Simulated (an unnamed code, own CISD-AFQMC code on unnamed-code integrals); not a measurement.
C2H4O2, SMILES `CC(=O)O` (O–C–O–H torsion 0°) (charge 0, multiplicity 1).

Cartesian coordinates (Å):
```xyz
8

C     -0.9469    -0.1424     0.0748
C      0.4768     0.3118     0.1244
O      0.8883     1.2792     0.7032
O      1.2839    -0.5081    -0.5749
H     -1.0258    -1.1533     0.4793
H     -1.5680     0.5405     0.6480
H     -1.2860    -0.1802    -0.9621
H      2.1778    -0.1474    -0.4928
```
Charge 0, multiplicity 1.

Frozen-core correlation energies in cc-pVDZ at a geometry from PBE0-D3(BJ)/def2-TZVP, on an HF energy of -227.83329 Ha (<S^2> = 0.00). Wave-function levels are from the unnamed code, the walk from an own CISD-AFQMC code on the unnamed code integrals (time step 0.005/Ha, trial state from CCSD amplitudes, largest double 0.07).

```json
[
 {"level": "MP2", "correlation energy (mHa)": "-637.7"},
 {"level": "CCSD", "correlation energy (mHa)": "-663.5"},
 {"level": "CCSD(T)", "correlation energy (mHa)": "-683.1"}
]
```

Question: What correlation energy does phaseless AFQMC give, and where does it lie among these levels?

Answer: -684.7 ± 0.4 mHa (one standard error). AFQMC minus each level: MP2 -46.9 mHa, CCSD -21.2 mHa, CCSD(T) -1.6 mHa.
